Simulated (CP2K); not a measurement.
# GFN1-xTB run of Si2NH6 (SMILES N[SiH][SiH3])

What is the vertical ionisation energy of Si2NH6 at GFN1-xTB? 

Program for the calculation: CP2K 2026.2.

2 further runs of the same task are left out: 2 set aside as unsound or not needed.

## Step 1: The system as given

Si2NH6 has 9 atoms, charge 0, and is taken as a doublet. SMILES: `N[SiH][SiH3]`. The shape is that of a PBE0-D4/def2-TZVP optimisation. This is one conformer, not always the lowest.

Bond lengths: N1–Si2 1.725 Å, Si2–Si3 2.338 Å, N1–H4 1.007 Å, N1–H5 1.007 Å, Si2–H6 1.494 Å, Si3–H7 1.491 Å, Si3–H8 1.490 Å, Si3–H9 1.488 Å. Some angles: N1–Si2–Si3 110.8°, N1–Si2–H6 105.7°, Si3–Si2–H6 112.7°, Si2–N1–H4 121.0°, Si2–N1–H5 120.5°, Si2–Si3–H7 114.8°, Si2–Si3–H8 108.4°, Si2–Si3–H9 108.6°, H4–N1–H5 111.4°, H7–Si3–H8 107.8°.

## Step 2: The energy at GFN1-xTB

File run.inp:

```
&GLOBAL
  PROJECT_NAME run
  RUN_TYPE ENERGY
  PRINT_LEVEL MEDIUM
&END GLOBAL

&FORCE_EVAL
  METHOD QUICKSTEP
  &DFT
    CHARGE 0
    MULTIPLICITY 2
    UKS T
    &QS
      METHOD XTB
      EPS_DEFAULT 1.0E-10
      &XTB
        GFN_TYPE TBLITE
        &TBLITE
          METHOD GFN1
        &END TBLITE
        CHECK_ATOMIC_CHARGES F
      &END XTB
    &END QS
    &POISSON
      PERIODIC NONE
      POISSON_SOLVER ANALYTIC
    &END POISSON
    &SCF
      SCF_GUESS ATOMIC
      EPS_SCF 1.0E-06
      MAX_SCF 150
      ADDED_MOS 8
      &DIAGONALIZATION
        ALGORITHM STANDARD
      &END DIAGONALIZATION
      &MIXING
        METHOD DIRECT_P_MIXING
        ALPHA 0.4
      &END MIXING
      &SMEAR ON
        METHOD FERMI_DIRAC
        ELECTRONIC_TEMPERATURE [K] 300
        FIXED_MAGNETIC_MOMENT 1.0
      &END SMEAR
    &END SCF
    &PRINT
      &MOMENTS
        PERIODIC F
        REFERENCE COM
        MAX_MOMENT 1
      &END MOMENTS
      &MO ON
        ENERGIES T
        OCCUPATION_NUMBERS T
        NDIGITS 6
        &EACH
          QS_SCF 0
        &END EACH
        ADD_LAST NUMERIC
      &END MO
      &HIRSHFELD OFF
      &END HIRSHFELD
    &END PRINT
  &END DFT
  &SUBSYS
    &CELL
      ABC [angstrom] 19.3 20.3 20.4
      PERIODIC NONE
    &END CELL
    &COORD
      N      8.559000    11.047750     8.546050
      Si     8.946500    11.109550    10.226250
      Si     9.986900     9.130450    10.909850
      H      8.002400    10.297350     8.169650
      H      8.438200    11.896750     8.017350
      H      9.820700    12.309550    10.395550
      H     11.297600     8.853550    10.254550
      H      9.076700     7.990450    10.607150
      H     10.192400     9.185550    12.382650
    &END COORD
  &END SUBSYS
&END FORCE_EVAL
```

Started as:

```bash
$ OMP_NUM_THREADS=1 cp2k.psmp run.inp > run.out
```

Output:

```text
CP2K| version string:                                       CP2K version 2026.2
[...]
 GLOBAL| Method name                                                        CP2K
[...]
 GLOBAL| Run type                                                         ENERGY
[...]
                             - Atoms:                                          9
[...]
                             - Spherical basis functions:                     34
[...]
 Number of electrons:                                                         10
[...]
  *** SCF run converged in    14 steps ***
[...]
  Fermi energy:                                                -0.30799611950277
[...]
 TB_DIPOLE| Moment [Debye]         -1.35191928       0.68804191      -1.03598569
 TB_DIPOLE| Derivative [a.u.]       0.00000000       0.00000000       0.00000000
[...]
 ENERGY| Total FORCE_EVAL ( QS ) energy [hartree]            -10.107245785429646
[...]
```

It took 0.22 s on 1 thread of Arm Neoverse V2, shared host.

## Step 3: The singlet cation, same level

File mol.inp:

```
&GLOBAL
   PROJECT_NAME mol
   RUN_TYPE ENERGY
   PRINT_LEVEL MEDIUM
&END

&FORCE_EVAL
   METHOD Quickstep
   &DFT
      CHARGE 1
      MULTIPLICITY 1
      ! Quickstep
      &QS
         METHOD XTB
         EPS_DEFAULT 1.0E-10
         &XTB
            GFN_TYPE TBLITE
            &TBLITE
               METHOD GFN1
            &END
            CHECK_ATOMIC_CHARGES F
         &END
      &END
      &POISSON
         PERIODIC NONE
         POISSON_SOLVER ANALYTIC
      &END
      ! self-consistent field
      &SCF
         SCF_GUESS ATOMIC
         EPS_SCF 1.0E-06
         MAX_SCF 150
         ADDED_MOS 8
         &DIAGONALIZATION
            ALGORITHM STANDARD
         &END
         &MIXING
            METHOD DIRECT_P_MIXING
            ALPHA 0.4
         &END
         &SMEAR ON
            METHOD FERMI_DIRAC
            ELECTRONIC_TEMPERATURE [K] 300
         &END
      &END
      &PRINT
         &MOMENTS
            PERIODIC F
            REFERENCE COM
            MAX_MOMENT 1
         &END
         &MO ON
            ENERGIES T
            OCCUPATION_NUMBERS T
            NDIGITS 6
            &EACH
               QS_SCF 0
            &END
            ADD_LAST NUMERIC
         &END
         &HIRSHFELD OFF
         &END
      &END
   &END
   ! structure
   &SUBSYS
      ! vacuum box
      &CELL
         ABC [angstrom] 19.3 20.3 20.4
         PERIODIC NONE
      &END
      &COORD
         N      8.559000    11.047750     8.546050
         Si     8.946500    11.109550    10.226250
         Si     9.986900     9.130450    10.909850
         H      8.002400    10.297350     8.169650
         H      8.438200    11.896750     8.017350
         H      9.820700    12.309550    10.395550
         H     11.297600     8.853550    10.254550
         H      9.076700     7.990450    10.607150
         H     10.192400     9.185550    12.382650
      &END
   &END
&END
```

Started as:

```bash
$ OMP_NUM_THREADS=1 cp2k.psmp mol.inp > mol.out
```

Output:

```text
CP2K| version string:                                       CP2K version 2026.2
[...]
 GLOBAL| Method name                                                        CP2K
[...]
 GLOBAL| Run type                                                         ENERGY
[...]
                             - Atoms:                                          9
[...]
                             - Spherical basis functions:                     34
[...]
 Number of electrons:                                                         18
[...]
  *** SCF run converged in    13 steps ***
[...]
  Fermi energy:                                                -0.54182775920052
[...]
 TB_DIPOLE| Moment [Debye]         -1.03318815       0.95641825      -0.61148130
 TB_DIPOLE| Derivative [a.u.]       0.00000000       0.00000000       0.00000000
[...]
 ENERGY| Total FORCE_EVAL ( QS ) energy [hartree]             -9.693726976120900
[...]
```

Run time: 0.22 s. Hardware: 1 thread of Arm Neoverse V2, shared host.

## Step 4: Summary of results

Level: GFN1-xTB.

```
                                                 quantity         value
                             doublet Si2NH6: total energy  -10.10725 Eh
doublet Si2NH6: dipole moment (from atomic charges alone)        1.84 D
       doublet Si2NH6: HOMO energy (highest over α and β)      -8.75 eV
        doublet Si2NH6: LUMO energy (lowest over α and β)      -8.34 eV
                        doublet Si2NH6: dispersion energy  -7.36 kJ/mol
                             singlet cation: total energy   -9.69373 Eh
                              singlet cation: HOMO energy     -16.46 eV
                              singlet cation: LUMO energy     -13.85 eV
                            singlet cation: HOMO–LUMO gap       2.61 eV
                        singlet cation: dispersion energy  -7.36 kJ/mol
       vertical ionisation energy (to the singlet cation)     11.252 eV
```

What this shows: The vertical ionisation energy comes to 11.25 eV (1086 kJ/mol). Only the singlet of the ionised species was computed; a triplet could lie lower. No empirical shift is applied, and without it xTB methods put this difference several eV too high. The dipole (doublet Si2NH6) comes from point charges on the atoms alone, without atomic dipoles, so it is partial.
